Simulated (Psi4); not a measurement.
# H2O2 (SMILES OO): CISD/3-21G (DKH3, print mos yes)

We compute a single-point energy of H2O2. 

Program for the calculation: Psi4 1.11.

3 further runs of the same task are left out: 2 that didn't finish, 1 set aside as unsound or not needed.

## Step 1: The system as given

H2O2 has 4 atoms, charge 0, and is taken as a singlet. SMILES: `OO`. The shape is that of a PBE0-D4/def2-TZVP optimisation.

Bond lengths: O1–O2 1.426 Å, O1–H3 0.965 Å, O2–H4 0.965 Å. Angles: O1–O2–H4 101.1°, O2–O1–H3 101.1°.

## Step 2: The energy at CISD/3-21G (DKH3, print mos yes)

Input file job.inp:

```
memory 1600 mb

molecule mol {
  0 1
  O     -0.486800    -0.581100     0.030600
  O      0.048300     0.728400     0.206900
  H      0.186400    -1.117000     0.467400
  H      0.252100     0.969800    -0.704900
  units angstrom
  symmetry c1
}

set {
  basis        3-21G
  reference    rhf
  freeze_core  true
  scf_type     pk
  print_mos    true
  relativistic dkh
  dkh_order    3
}

energy("cisd")
```

Started as:

```console
$ psi4 -n 1 job.inp job.out
```

job.out:

```text
Psi4 1.11 release

Relativistic analytic gradients are not implemented yet, re-routing to finite differences.

   => Loading Basis Set <=

    Name: 3-21G
    Role: ORBITAL
    Keyword: BASIS

         ---------------------------------------------------------
                                   SCF
                              RHF Reference
                        1 Threads,   1525 MiB Core
         ---------------------------------------------------------

  ==> Geometry <==

    Molecular point group: c1
    Full point group: C1

    Geometry (in Angstrom), charge = 0, multiplicity = 1:

       Center              X                  Y                   Z               Mass
    ------------   -----------------  -----------------  -----------------  -----------------
         O           -0.293541768720    -0.646021863298    -0.074072360157    15.994914619570
         O            0.241558231280     0.663478136702     0.102227639843    15.994914619570
         H            0.379658231280    -1.181921863298     0.362727639843     1.007825032230
         H            0.445358231280     0.904878136702    -0.809572360157     1.007825032230

  Running in c1 symmetry.

  Rotational constants: A =     10.20079  B =      0.91052  C =      0.88068 [cm^-1]
  Rotational constants: A = 305812.07922  B =  27296.64642  C =  26402.17796 [MHz]
  Nuclear repulsion =   37.283118773714371

  Charge       = 0
  Multiplicity = 1
  Electrons    = 18
  Nalpha       = 9
  Nbeta        = 9

  ==> Algorithm <==

  SCF Algorithm Type is PK.
  DIIS enabled.
  MOM disabled.
  Fractional occupation disabled.
  Guess Type is SAD.
  Energy threshold   = 1.00e-08
  Density threshold  = 1.00e-08
  Integral threshold = 1.00e-12

  ==> Primary Basis <==

  Basis Set: 3-21G
    Blend: 3-21G
    Number of shells: 14
    Number of basis functions: 22
    Number of Cartesian functions: 22
    Spherical Harmonics?: false
    Max angular momentum: 1

   => Loading Basis Set <=

    Name: (3-21G AUX)
    Role: DECON
    Keyword: BASIS_RELATIVISTIC

  ==> Integral Setup <==

  Using in-core PK algorithm.
   Calculation information:
      Number of atoms:                   4
      Number of AO shells:              14
      Number of primitives:             24
      Number of atomic orbitals:        22
      Number of basis functions:        22

      Integral cutoff                 1.00e-12
      Number of threads:                 1

  Performing in-core PK
  Using 64262 doubles for integral storage.
  We computed 5460 shell quartets total.
  Whereas there are 5565 unique shell quartets.

  ==> DiskJK: Disk-Based J/K Matrices <==

    J tasked:                  Yes
    K tasked:                  Yes
    wK tasked:                  No
    Memory [MiB]:             1144
    Schwarz Cutoff:          1E-12

    Computing 3-order Douglas-Kroll-Hess integrals.
    Adding Douglas-Kroll-Hess corrections to the potential integrals.
  Minimum eigenvalue in the overlap matrix is 7.3423331691E-02.
  Reciprocal condition number of the overlap matrix is 2.3742132880E-02.
    Using symmetric orthogonalization.

  ==> Pre-Iterations <==

  SCF Guess: Superposition of Atomic Densities via on-the-fly atomic UHF (no occupation information).

   -------------------------
    Irrep   Nso     Nmo
   -------------------------
     A         22      22
   -------------------------
    Total      22      22
   -------------------------

  ==> Iterations <==

                        Total Energy        Delta E     RMS |[F,P]|

   @RHF iter SAD:  -149.27848363222643   -1.49278e+02   0.00000e+00
   @RHF iter   1:  -149.99340968749866   -7.14926e-01   1.18048e-02 ADIIS/DIIS
   @RHF iter   2:  -150.03040981202605   -3.70001e-02   3.78303e-03 ADIIS/DIIS
   @RHF iter   3:  -150.03310361112526   -2.69380e-03   9.67808e-04 ADIIS/DIIS
   @RHF iter   4:  -150.03343463407185   -3.31023e-04   2.08156e-04 ADIIS/DIIS
   @RHF iter   5:  -150.03345035161570   -1.57175e-05   2.64308e-05 DIIS
   @RHF iter   6:  -150.03345078351964   -4.31904e-07   5.61495e-06 DIIS
   @RHF iter   7:  -150.03345080848075   -2.49611e-08   1.46501e-06 DIIS
   @RHF iter   8:  -150.03345081084706   -2.36631e-09   4.77902e-07 DIIS
   @RHF iter   9:  -150.03345081112488   -2.77822e-10   1.61168e-07 DIIS
   @RHF iter  10:  -150.03345081114384   -1.89573e-11   7.34710e-08 DIIS
   @RHF iter  11:  -150.03345081114762   -3.78009e-12   1.29723e-08 DIIS
   @RHF iter  12:  -150.03345081114799   -3.69482e-13   2.69153e-09 DIIS
  Energy and wave function converged.

  ==> Post-Iterations <==

    Orbital Energies [Eh]
    ---------------------

    Doubly Occupied:

       1A    -20.526891     2A    -20.526799     3A     -1.478022
       4A     -1.196504     5A     -0.694709     6A     -0.684914
       7A     -0.589254     8A     -0.489282     9A     -0.460750

    Virtual:

      10A      0.255568    11A      0.268039    12A      0.366097
      13A      1.227259    14A      1.233802    15A      1.712724
      16A      1.729461    17A      1.860107    18A      1.962132
      19A      1.974173    20A      2.044443    21A      2.926961
      22A      3.391419

    Final Occupation by Irrep:
              A
    DOCC [     9 ]
    NA   [     9 ]
    NB   [     9 ]

  @RHF Final Energy:  -150.03345081114799

   => Energetics <=

    Nuclear Repulsion Energy =             37.2831187737143708
    One-Electron Energy =                -281.3388896771009513
    Two-Electron Energy =                  94.0223200922386155
    Total Energy =                       -150.0334508111479863

Computation Completed

Properties will be evaluated at   0.000000,   0.000000,   0.000000 [a0]

Properties computed using the SCF density matrix

 Multipole Moments:

 ------------------------------------------------------------------------------------
     Multipole            Electronic (a.u.)      Nuclear  (a.u.)        Total (a.u.)
 ------------------------------------------------------------------------------------

 L = 1.  Multiply by 2.5417464519 to convert [e a0] to [Debye]
 Dipole X            :         -0.0175154            0.7731780            0.7556626
 Dipole Y            :          0.0059107           -0.2596362           -0.2537255
 Dipole Z            :          0.0095075           -0.4187680           -0.4092605
 Magnitude           :                                                    0.8960451

 ------------------------------------------------------------------------------------

  ==> Molecular Orbitals <==

                            1            2            3            4            5

 1    O1 s          0.6792013    0.7113164    0.1630813    0.1669436    0.0193508
 2    O1 s          0.0677645    0.0680186   -0.1586631   -0.1577237   -0.0115311
 3    O1 px         0.0021843    0.0024458   -0.0565881   -0.0329594    0.1885777
 4    O1 py         0.0006882    0.0008216   -0.0423103    0.0850629   -0.2528354
 5    O1 pz         0.0010420    0.0011645   -0.0208266   -0.0315039   -0.0267229
 6    O1 s         -0.0329168   -0.0230427   -0.4743172   -0.5681497   -0.0962848
 7    O1 px        -0.0070216   -0.0034227   -0.0596068   -0.0526322    0.1878525
 8    O1 py        -0.0071404    0.0020636   -0.0260855    0.0423595   -0.2522660
 9    O1 pz        -0.0028995   -0.0021107   -0.0225786   -0.0310558   -0.0356973
 10   O2 s         -0.7118843    0.6786060    0.1630824   -0.1669422    0.0193468
[... 10 lines of this table left out ...]
 21   H4 s         -0.0034902    0.0011368   -0.0709789    0.1164591    0.1728947
 22   H4 s         -0.0040239    0.0067229    0.0024264    0.0274564    0.1180779

            Ene   -20.5268910  -20.5267991   -1.4780215   -1.1965039   -0.6947093
            Sym             A            A            A            A            A
            Occ             2            2            2            2            2

                            6            7            8            9           10

 1    O1 s          0.0605982    0.0315959    0.0412639    0.0242866    0.0847167
 2    O1 s         -0.0608166   -0.0395273   -0.0404997   -0.0257939   -0.0499113
 3    O1 px         0.1627041    0.2528285    0.1064912    0.2885960   -0.1876251
 4    O1 py        -0.0640831    0.1920653    0.0909398   -0.0637961   -0.1501974
 5    O1 pz         0.2527471   -0.1535671    0.3419657   -0.2548018   -0.0907351
 6    O1 s         -0.2503526   -0.1309797   -0.2011311   -0.1055877   -0.6735166
 7    O1 px         0.1672000    0.2921641    0.1123195    0.3276121   -0.3786322
 8    O1 py        -0.0419156    0.2045024    0.1047623   -0.0551557   -0.2074762
 9    O1 pz         0.2689691   -0.1741897    0.3869493   -0.3029450   -0.2096942
 10   O2 s         -0.0606038    0.0315960    0.0412626   -0.0242844   -0.0846989
[... 10 lines of this table left out ...]
 21   H4 s         -0.1360351   -0.0388817    0.1065985   -0.0808231   -0.0483838
 22   H4 s         -0.1063618   -0.0367244    0.0509471   -0.0634037   -0.7847466

            Ene    -0.6849141   -0.5892541   -0.4892816   -0.4607500    0.2555680
            Sym             A            A            A            A            A
            Occ             2            2            2            2            0

                           11           12           13           14           15

 1    O1 s          0.0640546    0.0266508    0.0202354    0.0409606    0.0101861
 2    O1 s         -0.0274126   -0.0407698   -0.0162109   -0.0908975   -0.0428088
 3    O1 px        -0.1137157   -0.0210334   -0.1470161   -0.2016552    0.5688614
 4    O1 py         0.1106860   -0.3583529    0.0904329   -0.0329365   -0.1157165
 5    O1 pz        -0.0738665    0.0189925   -0.1993482   -0.0030993   -0.4381081
 6    O1 s         -0.6140190   -0.0485724    0.0094567   -0.0037938   -0.0355373
 7    O1 px        -0.2696210   -0.0222492   -0.1340992   -0.1306648   -0.4790842
 8    O1 py         0.2370478   -0.7268318    0.1696759    0.1569738    0.1023931
 9    O1 pz        -0.1683564    0.0575830   -0.0916848   -0.0912851    0.3932169
 10   O2 s          0.0640747   -0.0266540    0.0202147   -0.0409710    0.0101766
[... 10 lines of this table left out ...]
 21   H4 s          0.0444629    0.0565622    0.9409911   -0.9518648   -0.0111983
 22   H4 s          0.9404801    0.6486579   -0.5562789    0.6246981    0.1348651

            Ene     0.2680386    0.3660972    1.2272594    1.2338023    1.7127235
            Sym             A            A            A            A            A
            Occ             0            0            0            0            0

                           16           17           18           19           20

 1    O1 s          0.0353997    0.0409115    0.0039387    0.0296618    0.0059657
 2    O1 s         -0.0767319   -0.0938988    0.0099952   -0.1448043    0.0881839
 3    O1 px         0.2258429    0.4613583   -0.4796389    0.4129908   -0.1508546
 4    O1 py         0.2460464    0.3902730    0.5538850   -0.0771735   -0.7569300
 5    O1 pz         0.6354337   -0.3527224   -0.0592616    0.5479907    0.0002626
 6    O1 s         -0.2576362   -0.2363639   -0.0705259    0.0165269   -0.3286681
 7    O1 px        -0.2952338   -0.6989261    0.5545077   -0.5676514    0.0493980
 8    O1 py        -0.4531191   -0.6876442   -0.9188457    0.2343791    0.7028901
 9    O1 pz        -0.6118997    0.3226586    0.0193051   -0.7704109   -0.0806933
 10   O2 s         -0.0354048   -0.0409123   -0.0039167    0.0296662    0.0059630
[... 10 lines of this table left out ...]
 21   H4 s         -0.0865982   -0.2399236    0.1305233    0.3746475    0.0911756
 22   H4 s         -0.0621513    0.3126059    0.3581738   -0.0003174    0.1288333

            Ene     1.7294607    1.8601071    1.9621317    1.9741729    2.0444434
            Sym             A            A            A            A            A
            Occ             0            0            0            0            0

                          21           22

 1    O1 s          0.0791102    0.0275216
 2    O1 s         -1.0989629   -1.2401635
 3    O1 px        -0.1463168   -0.1083281
 4    O1 py        -0.0489192   -0.0764478
 5    O1 pz        -0.0833317   -0.0429844
 6    O1 s          1.1113371    1.8127716
 7    O1 px         0.2619097    0.5109829
 8    O1 py        -0.1595313    0.5506065
 9    O1 pz         0.1933079    0.1908672
 10   O2 s          0.0791081   -0.0275228
[... 10 lines of this table left out ...]
 21   H4 s         -0.1561339    0.3336558
 22   H4 s         -0.3753005    0.1221095

            Ene     2.9269614    3.3914186
            Sym             A            A
            Occ             0            0

	total time  =          1 seconds =       0.02 minutes
   => Loading Basis Set <=

    Name: (3-21G AUX)
    Role: DECON
    Keyword: BASIS_RELATIVISTIC

 MINTS: Wrapper to libmints.

   Calculation information:
      Number of threads:                 1
      Number of atoms:                   4
      Number of AO shells:              14
      Number of SO shells:              14
      Number of primitives:             24
      Number of atomic orbitals:        22
      Number of basis functions:        22

      Number of irreps:                  1
      Integral cutoff                 1.00e-12
      Number of functions per irrep: [  22 ]

 OEINTS: Overlap, kinetic, potential, dipole, and quadrupole integrals
         stored in file 35.

      Computing two-electron integrals...done
      Computed 30234 non-zero two-electron integrals.
        Stored in file 33.

        ==> Transform all two-electron integrals <==

	Presorting SO-basis two-electron integrals.
	Sorting File: SO Ints (nn|nn) nbuckets = 1
	Constructing frozen core operators
	Starting first half-transformation.
	Sorting half-transformed integrals.
	First half integral transformation complete.
	Starting second half-transformation.
	Two-electron integral transformation complete.

	total time  =          0 seconds =       0.00 minutes

        **********************************************************
        *                                                        *
        *                   CCSD Integral Sort                   *
        *                                                        *
        **********************************************************

        CC integral sort will use                      0.38 mb

        Number of (ab|cd) temporary files:                2
        Number of (ab|ci) temporary files:                3
        Starting temporary file number:                 270

        Initial sort........done.

        Sort (IJ|KL)........done.
        Sort (IJ|KA) 1/2....done.
        Sort (IJ|KA) 2/2....done.
        Sort (IA|JB)........done.
        Sort (IJ|AB)........done.
        Sort (IA|BC) 1/3....done.
        Sort (IA|BC) 2/3....done.
        Sort (IA|BC) 3/3....done.
        Sort (AB|CD) 1/2....done.
        Sort (AB|CD) 2/2....done.

	total time  =          0 seconds =       0.00 minutes

        *******************************************************
        *                                                     *
        *                        CISD                         *
        *      Singles Doubles Configuration Interaction      *
        *                                                     *
        *                                                     *
        *******************************************************

  ==> Input parameters <==

        Freeze core orbitals?                 yes
        Use frozen natural orbitals?           no
        r_convergence:                  1.000e-07
        e_convergence:                  1.000e-06
        Number of DIIS vectors:                 8
        Number of frozen core orbitals:         2
        Number of active occupied orbitals:     7
        Number of active virtual orbitals:     13
        Number of frozen virtual orbitals:      0

  ==> Memory <==

        available memory =                           1525.88 mb
        minimum memory requirements for QCISD =         0.20 mb
        (T) algorithm:                                  0.17 mb (low-memory)
        memory requirements for QCISD(T) =              0.17 mb

  ==> Define tiling <==

        v(ab,cd) diagrams will be evaluated in   1 blocks.
        v(ab,ci) diagrams will be evaluated in   1 blocks over ov2.
        v(ab,ci) diagrams will be evaluated in   1 blocks over ov.

  Allocate cpu memory (     0.31 mb).....done.
  Initialize cpu memory..................done.

  Begin CISD iterations

   Iter  DIIS          Energy       d(Energy)          |d(T)|     time
      0   0 1   -0.2385600352   -0.2385600352    0.2276389784        0
      1   1 1   -0.2259558931    0.0126041421    0.0356377998        0
      2   2 1   -0.2341443468   -0.0081884537    0.0139972114        0
      3   3 1   -0.2348720549   -0.0007277081    0.0057356726        0
      4   4 1   -0.2350515950   -0.0001795401    0.0012365559        0
      5   5 1   -0.2350585884   -0.0000069934    0.0004097729        0
      6   6 1   -0.2350594138   -0.0000008254    0.0001084622        0
      7   7 1   -0.2350594701   -0.0000000563    0.0000285782        0
      8   8 1   -0.2350594740   -0.0000000040    0.0000089803        0
      9   8 2   -0.2350594744   -0.0000000004    0.0000029894        0
     10   8 3   -0.2350594745   -0.0000000000    0.0000012577        0
     11   8 4   -0.2350594745   -0.0000000000    0.0000004189        1
     12   8 5   -0.2350594745   -0.0000000000    0.0000001199        0
     13   8 6   -0.2350594745   -0.0000000000    0.0000000305        0

  CISD iterations converged!

  CISD variational energy:      -0.235059474466
  CISD transition energy:       -0.235059473613

        OS SCS-MP2 correlation energy:          -0.219502606387
        SS SCS-MP2 correlation energy:          -0.018547065507
        SCS-MP2 correlation energy:             -0.238049671894
      * SCS-MP2 total energy:                 -150.271500483042

        OS MP2 correlation energy:              -0.182918838656
        SS MP2 correlation energy:              -0.055641196521
        MP2 correlation energy:                 -0.238560035177
      * MP2 total energy:                     -150.272010846325

        OS CISD correlation energy:             -0.192006859535
        SS CISD correlation energy:             -0.043052614078
        CISD correlation energy:                -0.235059474466
      * CISD total energy:                    -150.268510285614

  Total time for CISD iterations:       0.03 s (user)
                                        0.11 s (system)
                                           1 s (total)

  Time per iteration:                   0.00 s (user)
                                        0.01 s (system)
                                        0.08 s (total)

	total time  =          1 seconds =       0.02 minutes

    Psi4 run time: 0:00:01.22
```

It took 3 s on 1 thread of Intel Xeon Platinum 8259CL at 2.50GHz (Skylake/Cascade Lake), shared host; peak memory 0.18 GiB.

## Step 3: Summary of results

At CISD/3-21G (DKH3, print mos yes), 2 core orbitals frozen:

| quantity | value |
| --- | --- |
| total energy | -150.26851 Eh |
| HOMO energy (Hartree–Fock orbitals) | -12.54 eV |
| LUMO energy (Hartree–Fock orbitals) | 6.95 eV |
| HOMO–LUMO gap (Hartree–Fock orbitals) | 19.49 eV |
| correlation energy (2 core orbitals frozen) | -235.1 mEh |
